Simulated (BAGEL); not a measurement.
# C2HCl2S− (SMILES [S-]/C(Cl)=C/Cl) at HF/3-21G (density fitting with qzvpp-jkfit)

What is the vertical singlet–triplet gap of C2HCl2S− at HF/3-21G (density fitting with qzvpp-jkfit)? 

Program for the calculation: BAGEL 1.2.2.

3 further runs of the same task are left out: 2 that didn't finish, 1 set aside as unsound or not needed.

### Step 1. Starting point

The species is C2HCl2S− (6 atoms), meant as a singlet with charge -1. As SMILES, `[S-]/C(Cl)=C/Cl`. The coordinates come from a GFN2-xTB relaxation.

Bond lengths: S1–C2 1.672 Å, C2–Cl3 1.789 Å, C2–C4 1.339 Å, C4–Cl5 1.739 Å, C4–H6 1.075 Å. Angles: S1–C2–Cl3 118.6°, S1–C2–C4 124.6°, Cl3–C2–C4 116.8°, C2–C4–Cl5 124.7°, C2–C4–H6 121.6°, Cl5–C4–H6 113.6°.

### Step 2. The energy at HF/3-21G (density fitting with qzvpp-jkfit)

Input file calc.json:

```json
{ "bagel": [

{
  "title": "molecule",
  "basis": "3-21g",
  "df_basis": "qzvpp-jkfit",
  "angstrom": "true",
  "geometry": [
    { "atom": "S", "xyz": [      -0.974430,      -1.323010,       1.435190 ] },
    { "atom": "C", "xyz": [      -0.104510,      -0.606980,       0.199750 ] },
    { "atom": "Cl", "xyz": [       0.809210,      -1.656960,      -0.924500 ] },
    { "atom": "C", "xyz": [      -0.038020,       0.712250,      -0.017650 ] },
    { "atom": "Cl", "xyz": [       0.865400,       1.460890,      -1.301710 ] },
    { "atom": "H", "xyz": [      -0.557660,       1.413810,       0.608920 ] }
  ]
},

{
  "title": "hf",
  "charge": -1
},

{
  "title": "print",
  "file": "orbitals.molden",
  "orbitals": "true"
}

]}
```

Command:

```sh
$ BAGEL_NUM_THREADS=1 BAGEL calc.json > calc.out
```

What it wrote:

```text
* using 1 threads per process

  ===============================================================
  ===============================================================

  *** Geometry ***

  { "atom" : "S", "xyz" : [     -1.841406,     -2.500127,      2.712116 ] },
  { "atom" : "C", "xyz" : [     -0.197495,     -1.147026,      0.377473 ] },
  { "atom" : "Cl", "xyz" : [      1.529185,     -3.131201,     -1.747052 ] },
  { "atom" : "C", "xyz" : [     -0.071847,      1.345957,     -0.033354 ] },
  { "atom" : "Cl", "xyz" : [      1.635369,      2.760682,     -2.459875 ] },
  { "atom" : "H", "xyz" : [     -1.053825,      2.671714,      1.150692 ] },

  Number of auxiliary basis functions:      552

  Since a DF basis is specified, we compute 2- and 3-index integrals:
    o Being stored without compression. Storage requirement is 0.015 GB

  Number of basis functions:       59
  Number of electrons      :       63

    * METHOD: MOLECULE                             0.21

  *** RHF ***

  === Nuclear Repulsion ===
   308.7583519320

      * DIIS with orbital gradients will be used.

  === RHF iteration (3-21g) ===
      0      -1385.98452295          0.00986917           0.06
      1      -1386.03828689          0.00472797           0.06
      2      -1386.04735603          0.00136908           0.06
      3      -1386.04848241          0.00027003           0.06
      4      -1386.04855533          0.00009224           0.06
      5      -1386.04856585          0.00003208           0.06
      6      -1386.04856669          0.00001594           0.06
      7      -1386.04856682          0.00000336           0.06
      8      -1386.04856683          0.00000171           0.07
      9      -1386.04856683          0.00000062           0.06
     10      -1386.04856683          0.00000020           0.06
     11      -1386.04856683          0.00000008           0.06
     12      -1386.04856683          0.00000004           0.06
     13      -1386.04856683          0.00000001           0.06
     14      -1386.04856683          0.00000000           0.06
    * SCF iteration converged.

    * Permanent dipole moment:
           (   -0.710873,    -1.072587,     1.058223) a.u.

    * METHOD: HF                                   1.04

    * METHOD: PRINT                                0.01

  ===============================================================
```

Wall time 1.5 s (1 thread of Arm Neoverse V2, shared host); peak memory 0.1 GiB.

### Step 3. The triplet at the same level

Input file job.json:

```json
{ "bagel": [

{
  "title": "molecule",
  "basis": "3-21g",
  "df_basis": "qzvpp-jkfit",
  "angstrom": true,
  "geometry": [
    { "atom": "S", "xyz": [   -0.974430,   -1.323010,    1.435190 ] },
    { "atom": "C", "xyz": [   -0.104510,   -0.606980,    0.199750 ] },
    { "atom": "Cl", "xyz": [    0.809210,   -1.656960,   -0.924500 ] },
    { "atom": "C", "xyz": [   -0.038020,    0.712250,   -0.017650 ] },
    { "atom": "Cl", "xyz": [    0.865400,    1.460890,   -1.301710 ] },
    { "atom": "H", "xyz": [   -0.557660,    1.413810,    0.608920 ] }
  ]
},
{
  "title": "uhf",
  "charge": -1,
  "nopen": 2
},
{
  "title": "print",
  "file": "orbitals.molden",
  "orbitals": true
}

]}
```

Command:

```sh
$ BAGEL_NUM_THREADS=1 BAGEL job.json > job.out
```

What it wrote:

```text
* using 1 threads per process

  ===============================================================
  ===============================================================

  *** Geometry ***

  { "atom" : "S", "xyz" : [     -1.841406,     -2.500127,      2.712116 ] },
  { "atom" : "C", "xyz" : [     -0.197495,     -1.147026,      0.377473 ] },
  { "atom" : "Cl", "xyz" : [      1.529185,     -3.131201,     -1.747052 ] },
  { "atom" : "C", "xyz" : [     -0.071847,      1.345957,     -0.033354 ] },
  { "atom" : "Cl", "xyz" : [      1.635369,      2.760682,     -2.459875 ] },
  { "atom" : "H", "xyz" : [     -1.053825,      2.671714,      1.150692 ] },

  Number of auxiliary basis functions:      552

  Since a DF basis is specified, we compute 2- and 3-index integrals:
    o Being stored without compression. Storage requirement is 0.015 GB

  Number of basis functions:       59
  Number of electrons      :       63

    * METHOD: MOLECULE                             0.21

  *** Open-shell HF ***

  === Nuclear Repulsion ===
   308.7583519320

      * DIIS with orbital gradients will be used.

  === UHF iteration (3-21g) ===
      0      -1385.80564346          0.01705218           0.12
      1      -1385.86522814          0.00749999           0.12
      2      -1385.87480387          0.00383909           0.12
      3      -1385.87801617          0.00111335           0.12
      4      -1385.87971893          0.00062437           0.12
      5      -1385.88060789          0.00051330           0.12
      6      -1385.88163910          0.00033421           0.12
      7      -1385.88186953          0.00021126           0.12
      8      -1385.88199590          0.00022562           0.12
      9      -1385.88206528          0.00021768           0.12
[... 42 lines of this table left out ...]
     52      -1385.88237989          0.00000003           0.11
     53      -1385.88237989          0.00000002           0.11
     54      -1385.88237989          0.00000001           0.12
     55      -1385.88237989          0.00000001           0.12
    * SCF iteration converged.

    * S^2 (UHF) is 2.1191

    * Permanent dipole moment:
           (    0.499743,    -1.348041,    -0.539078) a.u.

    * METHOD: UHF                                  6.61

    * METHOD: PRINT                                0.01

  ===============================================================
```

Run time: 7.2 s. Hardware: 1 thread of Arm Neoverse V2, shared host; peak memory 0.1 GiB.

### Step 4. What came out

Level: HF/3-21G (density fitting with qzvpp-jkfit).

| quantity | value |
| --- | --- |
| singlet: total energy | -1386.04857 Eh |
| singlet: HOMO energy | -2.89 eV |
| singlet: LUMO energy | 8.96 eV |
| singlet: HOMO–LUMO gap (to an unbound level, set by the basis) | 11.84 eV |
| triplet: total energy | -1385.88238 Eh |
| triplet: ⟨S²⟩ | 2.119 |
| vertical energy of the triplet above the singlet | 4.522 eV |

At this shape the triplet lies 4.52 eV (436 kJ/mol) above the singlet. For an anion a state so high probably lies above electron detachment. ⟨S²⟩ (triplet) is 2.12 where a pure triplet has 2.00: the reference is spin-contaminated.
